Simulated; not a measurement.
Born–Oppenheimer molecular dynamics of H7NSi (9 atoms, charge 0, multiplicity 1). It starts from a rough guess of a transition structure, not a stationary point.

All numbers below come from UHF/def2-SVP.

```json
{
 "ensemble": "NVE (velocity Verlet)",
 "time step": "0.5 fs",
 "steps asked": "150",
 "starting velocities drawn for": "1000 K",
 "seed": "491172"
}
```

Frames 0.5 fs apart, positions in Å, forces in eV/Å.

Velocities at 45.0 fs (Å/ps):

```
Si 1.11 -1.46 21.86
H -43.85 -12.76 -30.85
H 6.85 42.46 0.57
H 53.14 -10.52 -4.13
H 5.34 -32.39 -7.62
H -0.77 -2.94 62.68
N -3.38 6.35 -41.20
H 6.94 -26.91 -40.89
H -11.48 -4.51 -16.21
```

```xyz
9
Properties=species:S:1:pos:R:3:forces:R:3 time_fs=45.0 energy_less_start_eV=-1.899 T=3087
Si 0.037 -0.082 1.249 0.82 0.41 -0.35
H 1.160 -0.136 0.341 0.08 -0.26 -0.88
H 0.395 -1.164 2.101 -0.63 -1.33 0.99
H -1.350 -0.017 0.663 0.57 -0.19 0.61
H 0.486 1.068 1.971 -0.54 1.28 0.84
H -0.563 0.065 -2.607 -0.80 -0.41 -3.98
N -0.290 0.135 -1.708 0.09 0.13 3.19
H -1.067 0.579 -1.284 -0.47 1.84 0.04
H -0.553 -0.724 -1.280 0.88 -1.48 -0.46
9
Properties=species:S:1:pos:R:3:forces:R:3 time_fs=45.5 energy_less_start_eV=-1.589 T=2758
Si 0.037 -0.083 1.260 0.88 0.42 -0.90
H 1.139 -0.142 0.324 0.12 -0.25 -0.82
H 0.397 -1.144 2.103 -0.50 -1.75 1.30
H -1.323 -0.022 0.662 0.18 -0.16 0.53
H 0.488 1.054 1.968 -0.40 1.66 1.04
H -0.565 0.063 -2.581 -1.88 -0.75 -7.55
N -0.291 0.138 -1.729 1.35 -0.37 6.71
H -1.064 0.567 -1.304 -0.88 2.18 0.36
H -0.557 -0.728 -1.288 1.11 -0.99 -0.67
9
Properties=species:S:1:pos:R:3:forces:R:3 time_fs=46.0 energy_less_start_eV=-1.319 T=2477
Si 0.038 -0.083 1.270 1.04 0.42 -1.36
H 1.117 -0.150 0.305 0.13 -0.24 -0.71
H 0.399 -1.129 2.107 -0.38 -2.10 1.56
H -1.295 -0.028 0.662 -0.24 -0.13 0.43
H 0.489 1.043 1.968 -0.27 1.97 1.19
H -0.570 0.059 -2.572 -2.69 -1.04 -9.93
N -0.293 0.141 -1.748 2.26 -0.75 9.10
H -1.063 0.561 -1.324 -1.14 2.37 0.59
H -0.559 -0.735 -1.299 1.29 -0.50 -0.87
9
Properties=species:S:1:pos:R:3:forces:R:3 time_fs=46.5 energy_less_start_eV=-1.316 T=2472
Si 0.039 -0.084 1.281 1.31 0.41 -1.68
H 1.096 -0.158 0.285 0.12 -0.23 -0.55
H 0.399 -1.118 2.115 -0.29 -2.32 1.73
H -1.268 -0.034 0.663 -0.69 -0.10 0.31
H 0.490 1.037 1.970 -0.17 2.17 1.27
H -0.583 0.053 -2.587 -2.70 -1.09 -9.69
N -0.294 0.144 -1.765 2.23 -1.14 8.95
H -1.065 0.561 -1.342 -1.19 2.37 0.67
H -0.558 -0.742 -1.311 1.39 -0.07 -1.01
9
Properties=species:S:1:pos:R:3:forces:R:3 time_fs=47.0 energy_less_start_eV=-1.571 T=2739
Si 0.040 -0.085 1.292 1.67 0.36 -1.83
H 1.075 -0.166 0.264 0.10 -0.21 -0.35
H 0.399 -1.113 2.128 -0.24 -2.38 1.77
H -1.243 -0.041 0.664 -1.14 -0.08 0.17
H 0.490 1.036 1.976 -0.12 2.24 1.27
H -0.601 0.044 -2.626 -1.87 -0.84 -7.01
N -0.295 0.147 -1.781 1.21 -1.57 6.47
H -1.070 0.566 -1.359 -1.02 2.19 0.60
H -0.554 -0.750 -1.326 1.41 0.29 -1.09
9
Properties=species:S:1:pos:R:3:forces:R:3 time_fs=47.5 energy_less_start_eV=-1.873 T=3062
Si 0.041 -0.085 1.302 2.10 0.30 -1.80
H 1.054 -0.175 0.242 0.06 -0.19 -0.13
H 0.399 -1.114 2.145 -0.23 -2.29 1.69
H -1.220 -0.048 0.666 -1.56 -0.05 0.04
H 0.489 1.041 1.984 -0.11 2.16 1.19
H -0.625 0.033 -2.681 -0.70 -0.41 -3.49
N -0.295 0.149 -1.796 -0.26 -1.93 3.21
H -1.077 0.577 -1.374 -0.66 1.85 0.39
H -0.546 -0.757 -1.343 1.37 0.56 -1.12
9
Properties=species:S:1:pos:R:3:forces:R:3 time_fs=48.0 energy_less_start_eV=-2.060 T=3269
Si 0.042 -0.086 1.312 2.54 0.21 -1.62
H 1.034 -0.184 0.219 0.03 -0.16 0.11
H 0.397 -1.120 2.165 -0.27 -2.04 1.49
H -1.201 -0.054 0.669 -1.91 -0.03 -0.06
H 0.489 1.050 1.996 -0.15 1.95 1.04
H -0.649 0.021 -2.745 0.33 0.01 -0.42
N -0.295 0.151 -1.811 -1.66 -2.08 0.43
H -1.086 0.592 -1.388 -0.19 1.41 0.11
H -0.535 -0.763 -1.363 1.26 0.73 -1.08
9
Properties=species:S:1:pos:R:3:forces:R:3 time_fs=48.5 energy_less_start_eV=-2.106 T=3325
Si 0.043 -0.086 1.323 2.94 0.12 -1.33
H 1.013 -0.194 0.197 0.00 -0.13 0.36
H 0.395 -1.131 2.190 -0.33 -1.68 1.20
H -1.187 -0.061 0.671 -2.15 -0.02 -0.12
H 0.488 1.065 2.010 -0.22 1.63 0.82
H -0.674 0.009 -2.809 1.06 0.34 1.75
N -0.296 0.153 -1.825 -2.74 -1.98 -1.50
H -1.095 0.610 -1.402 0.33 0.91 -0.19
H -0.521 -0.767 -1.386 1.10 0.80 -0.99
9
Properties=species:S:1:pos:R:3:forces:R:3 time_fs=49.0 energy_less_start_eV=-2.059 T=3277
Si 0.045 -0.087 1.333 3.24 0.03 -1.01
H 0.993 -0.204 0.175 -0.02 -0.10 0.60
H 0.393 -1.147 2.217 -0.41 -1.25 0.84
H -1.177 -0.068 0.672 -2.27 0.00 -0.13
H 0.487 1.083 2.026 -0.30 1.24 0.58
H -0.695 -0.002 -2.869 1.52 0.57 3.14
N -0.298 0.155 -1.840 -3.47 -1.68 -2.74
H -1.104 0.631 -1.416 0.80 0.41 -0.45
H -0.504 -0.769 -1.411 0.91 0.77 -0.83
9
Properties=species:S:1:pos:R:3:forces:R:3 time_fs=49.5 energy_less_start_eV=-1.973 T=3184
Si 0.047 -0.087 1.342 3.38 -0.04 -0.70
H 0.972 -0.214 0.155 -0.02 -0.06 0.82
H 0.389 -1.165 2.246 -0.49 -0.78 0.47
H -1.174 -0.075 0.674 -2.25 0.01 -0.07
H 0.484 1.104 2.043 -0.39 0.81 0.32
H -0.713 -0.011 -2.922 1.79 0.73 3.97
N -0.299 0.156 -1.855 -3.89 -1.23 -3.55
H -1.110 0.652 -1.431 1.18 -0.07 -0.64
H -0.485 -0.769 -1.438 0.69 0.64 -0.62
9
Properties=species:S:1:pos:R:3:forces:R:3 time_fs=50.0 energy_less_start_eV=-1.885 T=3090
Si 0.049 -0.088 1.352 3.36 -0.11 -0.45
H 0.951 -0.225 0.137 -0.01 -0.03 1.02
H 0.384 -1.185 2.276 -0.55 -0.33 0.11
H -1.175 -0.082 0.675 -2.11 0.02 0.06
H 0.481 1.128 2.061 -0.48 0.38 0.06
H -0.727 -0.019 -2.966 1.93 0.84 4.43
N -0.302 0.157 -1.870 -4.07 -0.70 -4.11
H -1.114 0.674 -1.448 1.46 -0.48 -0.76
H -0.465 -0.768 -1.466 0.46 0.41 -0.37
9
Properties=species:S:1:pos:R:3:forces:R:3 time_fs=50.5 energy_less_start_eV=-1.823 T=3022
Si 0.051 -0.088 1.362 3.18 -0.17 -0.27
H 0.931 -0.235 0.122 0.02 0.01 1.20
H 0.378 -1.206 2.307 -0.59 0.09 -0.23
H -1.182 -0.088 0.677 -1.86 0.04 0.23
H 0.477 1.152 2.079 -0.54 -0.03 -0.17
H -0.736 -0.025 -2.998 1.99 0.92 4.66
N -0.305 0.158 -1.887 -4.05 -0.14 -4.54
H -1.114 0.694 -1.467 1.61 -0.82 -0.79
H -0.443 -0.766 -1.496 0.24 0.12 -0.09
```

Of the whole run (75 fs, mean temperature of the second half 3137 K): The conserved energy stayed within 2.2 meV per atom of its start (net change -0.66 meV per atom), so the integration is sound. The system heated up, since it started high on the potential surface and ran downhill. A run of 0.075 ps of so small a system gives no equilibrium averages. The orbitals stay closed-shell, which can raise the energy where a bond breaks towards radicals; this wasn't checked here.

The run took 100 s on 1 thread of Arm Neoverse V1, on a shared host, peak memory 0.12 GiB.
